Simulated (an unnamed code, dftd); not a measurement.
Reaction: BeH (SMILES [BeH], doublet) → BeH+ (parent SMILES [BeH], singlet) + e-
Each species at its own B3LYP-D3(BJ)/def2-TZVP minimum (unnamed code).

Wanted: adiabatic ionisation energy (0 K, harmonic B3LYP-D3(BJ) zero-point energies), in eV. Radicals and triplets start from unrestricted determinants; spin-orbit coupling is neglected. Correlated methods leave the cores frozen. No relativity. CBS(X,Y): correlation extrapolated as X^-3, Hartree-Fock from the larger set. A bracket is a step between two methods taken in the basis named. Double hybrids freeze cores in their MP2 part. Full CI freezes restricted core orbitals, also for open shells; the composite that ends in it estimates full CI at the basis-set limit. For partners of very few electrons the exact lower level stands in for a higher one.

Compared with CCSD(T)/CBS(def2-TZVPP,def2-QZVPP) + [FCI - CCSD(T)]/def2-QZVPP (unnamed code): 8.30 eV.

Costs are rough ratios of core time, to one figure, on one kind of shared machine, summed over the single points of the molecules; atoms, geometries and frequencies are left out. The first row took roughly 0.9 core seconds; short runs hold start-up time.

```csv
level,program,cost relative to the first row
PBE-D4/def2-TZVPD,unnamed code + dftd4,1
B2GP-PLYP-D3(BJ)/def2-TZVPD,unnamed code + dftd3,2
FCI/def2-QZVPP,unnamed code,9
"CCSD(T)/CBS(def2-TZVPP,def2-QZVPP) + [CCSDT(Q) - CCSD(T)]/def2-TZVPP + [FCI - CCSDT(Q)]/def2-SVP",unnamed code,20
"CCSD(T)/CBS(def2-TZVPP,def2-QZVPP) + [CCSDT(Q) - CCSD(T)]/def2-QZVPP + [FCI - CCSDT(Q)]/def2-SVP",unnamed code,30
"CCSD(T)/CBS(def2-TZVPP,def2-QZVPP) + [CCSDT(Q) - CCSD(T)]/def2-QZVPP + [FCI - CCSDT(Q)]/def2-TZVPP",unnamed code,40
```

Q: Which is the cheapest listed level within 2 kcal/mol (0.09 eV) of that value?

A: B2GP-PLYP-D3(BJ)/def2-TZVPD.
| level | difference (eV) |
|---|---|
| PBE-D4/def2-TZVPD | 0.14 |
| B2GP-PLYP-D3(BJ)/def2-TZVPD | 0.03 |
| FCI/def2-QZVPP | 0.00 |
| CCSD(T)/CBS(def2-TZVPP,def2-QZVPP) + [CCSDT(Q) - CCSD(T)]/def2-TZVPP + [FCI - CCSDT(Q)]/def2-SVP | 0.00 |
| CCSD(T)/CBS(def2-TZVPP,def2-QZVPP) + [CCSDT(Q) - CCSD(T)]/def2-QZVPP + [FCI - CCSDT(Q)]/def2-SVP | 0.00 |
| CCSD(T)/CBS(def2-TZVPP,def2-QZVPP) + [CCSDT(Q) - CCSD(T)]/def2-QZVPP + [FCI - CCSDT(Q)]/def2-TZVPP | 0.00 |
